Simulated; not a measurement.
Born–Oppenheimer molecular dynamics of C$_{2}$H$_{3}$B (6 atoms, charge 0, multiplicity 1). It starts from a relaxed structure.

Theory: RKS PBE-D4/def2-SVP.

```json
{
 "ensemble": "NVT, Langevin thermostat",
 "time step": "0.5 fs",
 "steps asked": "250",
 "set temperature": "500 K",
 "friction": "0.02 /fs",
 "masses": "H 2.014 u",
 "seed": "496994"
}
```

Frames 10 fs apart, positions in Å.

Velocities at 0.0 fs (Å/ps):

```
B -0.92 -1.42 -2.97
C -0.31 5.17 5.37
C 5.18 -4.86 3.01
H -23.14 25.14 -9.33
H -6.99 -24.11 -19.35
H 5.99 4.69 -5.41
```

```xyz
6
Properties=species:S:1:pos:R:3 time_fs=0.0 energy_less_start_eV=0.000 T=417
B -0.883 0.039 -0.238
C 0.560 -0.102 -0.565
C 0.228 0.037 0.750
H -2.045 0.104 -0.539
H 1.460 -0.226 -1.187
H 0.721 0.084 1.732
6
Properties=species:S:1:pos:R:3 time_fs=10.0 energy_less_start_eV=0.181 T=197
B -0.878 0.016 -0.239
C 0.547 -0.092 -0.564
C 0.266 -0.027 0.778
H -2.006 0.313 -0.533
H 1.352 -0.335 -1.224
H 0.782 0.120 1.762
6
Properties=species:S:1:pos:R:3 time_fs=20.0 energy_less_start_eV=0.153 T=249
B -0.860 0.014 -0.168
C 0.542 -0.173 -0.556
C 0.254 -0.063 0.773
H -1.935 0.349 -0.533
H 1.370 -0.325 -1.230
H 0.827 0.001 1.651
6
Properties=species:S:1:pos:R:3 time_fs=30.0 energy_less_start_eV=0.225 T=340
B -0.867 0.098 -0.171
C 0.555 -0.266 -0.581
C 0.287 -0.044 0.765
H -1.978 0.256 -0.581
H 1.440 -0.281 -1.271
H 0.918 -0.159 1.731
6
Properties=species:S:1:pos:R:3 time_fs=40.0 energy_less_start_eV=0.171 T=535
B -0.792 0.135 -0.241
C 0.555 -0.255 -0.588
C 0.339 -0.033 0.686
H -1.976 0.223 -0.485
H 1.419 -0.529 -1.262
H 0.852 -0.105 1.702
6
Properties=species:S:1:pos:R:3 time_fs=50.0 energy_less_start_eV=0.349 T=368
B -0.773 0.127 -0.290
C 0.636 -0.277 -0.664
C 0.324 -0.037 0.684
H -1.947 0.353 -0.310
H 1.358 -0.897 -1.283
H 0.865 0.099 1.587
6
Properties=species:S:1:pos:R:3 time_fs=60.0 energy_less_start_eV=0.147 T=645
B -0.756 0.108 -0.314
C 0.608 -0.381 -0.662
C 0.401 -0.004 0.632
H -1.883 0.490 -0.353
H 1.326 -0.884 -1.290
H 0.883 0.109 1.562
6
Properties=species:S:1:pos:R:3 time_fs=70.0 energy_less_start_eV=0.339 T=506
B -0.784 0.115 -0.297
C 0.514 -0.494 -0.680
C 0.432 0.063 0.574
H -1.907 0.570 -0.509
H 1.399 -0.700 -1.336
H 0.984 -0.081 1.551
6
Properties=species:S:1:pos:R:3 time_fs=80.0 energy_less_start_eV=0.244 T=610
B -0.815 0.153 -0.266
C 0.485 -0.498 -0.719
C 0.385 0.018 0.554
H -1.931 0.473 -0.583
H 1.291 -0.815 -1.448
H 1.101 -0.123 1.422
6
Properties=species:S:1:pos:R:3 time_fs=90.0 energy_less_start_eV=0.283 T=701
B -0.839 0.144 -0.293
C 0.449 -0.440 -0.768
C 0.408 -0.138 0.550
H -2.002 0.403 -0.449
H 0.989 -1.079 -1.378
H 1.048 -0.082 1.397
6
Properties=species:S:1:pos:R:3 time_fs=100.0 energy_less_start_eV=0.396 T=636
B -0.863 0.132 -0.236
C 0.378 -0.418 -0.862
C 0.418 -0.146 0.541
H -2.033 0.444 -0.226
H 0.881 -1.212 -1.522
H 0.981 -0.181 1.505
6
Properties=species:S:1:pos:R:3 time_fs=110.0 energy_less_start_eV=0.485 T=564
B -0.866 0.123 -0.149
C 0.309 -0.477 -0.799
C 0.407 -0.128 0.426
H -1.972 0.520 -0.104
H 0.875 -0.931 -1.701
H 0.989 -0.259 1.413
```

Of the whole run (125 fs, mean temperature of the second half 563 K): The mean temperature of the second half is 13 % above the set value. A run of 0.12 ps of so small a system gives no equilibrium averages.

The run took 2.7 min on 1 CPU thread of a shared host.
